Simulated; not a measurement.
**Redistribution: C2H4ClF + C4H9F → C2H4F2 + C4H9Cl**

Species: C2H4ClF (1-chloro-2-fluoroethane) `FCCCl`, singlet; C4H9F `CC(C)CF`, singlet; C2H4F2 `FCCF`, singlet; C4H9Cl (1-chloro-2-methylpropane) `CC(C)CCl`, singlet. The partners trade Cl for F; both sit on C, so the bond types are kept.

Shapes, held fixed at every level: PBE0-D4/def2-TZVP. Flexible molecules stand in one conformer, not always the lowest. Programs: an electronic-structure code. The zero-point and thermal change to 298 K, harmonic and unscaled (PBE0-D4/def2-TZVP), is -0.2 kJ/mol.

| level | kind | ΔH(298 K) (kJ/mol) | less CCSD(T)/CBS estimate | core time (sum over the molecules) |
| --- | --- | --- | --- | --- |
| r2SCAN-D4/def2-TZVPP | meta-GGA | -1.3 | +1.1 | 52 s |
| B3LYP-D4/def2-TZVPP | global hybrid | -2.0 | +0.4 | 61 s |
| BHLYP-D4/def2-TZVPP | global hybrid | -1.7 | +0.7 | 39 s |
| wB97M-V/def2-TZVPP | range-separated hybrid | -1.3 | +1.1 | 2 min |
| wB97X-V/def2-TZVPP | range-separated hybrid | -0.9 | +1.5 | 82 s |
| MP2/def2-SVP | perturbation theory | +0.1 | +2.5 | – |
| CCSD/def2-TZVPP | coupled cluster or CI | -1.2 | +1.2 | – |
| CCSD(T)/CBS estimate | coupled cluster or CI | -2.4 | 0.0 | 33 min |

The highest level, CCSD(T)/CBS estimate, gives ΔH(298 K) = -2.4 kJ/mol; the levels span -2.4 to +0.1. That is about zero within the method's error. They disagree on the sign: 1 of 8 are positive. The column of differences is taken from that level and isn't an error. No measured value is set beside it here. The CBS estimate extrapolates MP2 from def2-TZVPP and def2-QZVPP and adds CCSD(T) − MP2 in the triple-zeta set, cores frozen. Core time is wall time times threads, on shared x86 and Arm servers, and rough.

Run times: 31 of the runs behind this (inputs of 8 to 14 atoms) took 0.8 s to 5 min of wall time each (median 6.5 s), on 4 threads of various Arm Neoverse and Intel Xeon processors. For example: B3LYP-D4/def2-TZVPP single point (3 runs), 1.1 to 9 s each; CCSD(T)/def2-TZVPP single point (4 runs), 9.5 s to 4.7 min each. The times give a sense of scale, and aren't a controlled comparison. The hosts were shared, so the times are rough. The program was a development build.
